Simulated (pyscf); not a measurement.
Structures and frequencies: ωB97X-D3(BJ)/def2-SVP in PySCF. MP2 and CC: frozen core, UHF for open shells. ΔMP2 is the change of the MP2 total energy from the triple- to the quadruple-zeta basis.

**Question.** For CH₄ (SMILES C) + F–Au (SMILES [F][Au]) → H₃C–Au (SMILES [CH3][Au]) + HF (SMILES F), a four-centre exchange (singlet surface; C–H, Au–F broken, Au–C, F–H formed), PBE/def2-TZVP gives ΔE‡ = 102.8 kJ/mol and ΔE = -86.5 kJ/mol (zero: the separated reactants). In which direction and how far do PBE0-D3(BJ)/def2-TZVP, ωB97M-D3(BJ)/def2-TZVP, CCSD(T)/def2-TZVPP + ΔMP2(QZVPP) move these?

**Answer.** PBE0-D3(BJ): ΔE‡ = 106.1 kJ/mol, ΔE = -87.8 kJ/mol; ωB97M-D3(BJ): ΔE‡ = 115.2 kJ/mol, ΔE = -61.4 kJ/mol; CCSD(T): ΔE‡ = 116.9 kJ/mol, ΔE = -105.2 kJ/mol. PBE's barrier lies under all of them, by 3.3 to 14.1 kJ/mol. Its reaction energy lies among theirs. On the product side the descent ends in a bound adduct, 36.7 kJ/mol under the separated species and 214.2 kJ/mol under the saddle at ωB97X-D3(BJ)/def2-TZVP. The reactants may also form a dative adduct at F–Au; it and routes through it were not searched. One saddle was located; it need not be the lowest between these sides. The CCSD(T) − MP2 part came from the unnamed code, without density fitting, on the same reference. The frozen core leaves the outer d or s,p core shells of the metals and heavy elements correlated in the MP2 and CC values, and def2-TZVPP describes them poorly, which can shift differences by a few kcal/mol. Elements past Kr carry the def2 core potentials, without spin-orbit coupling.
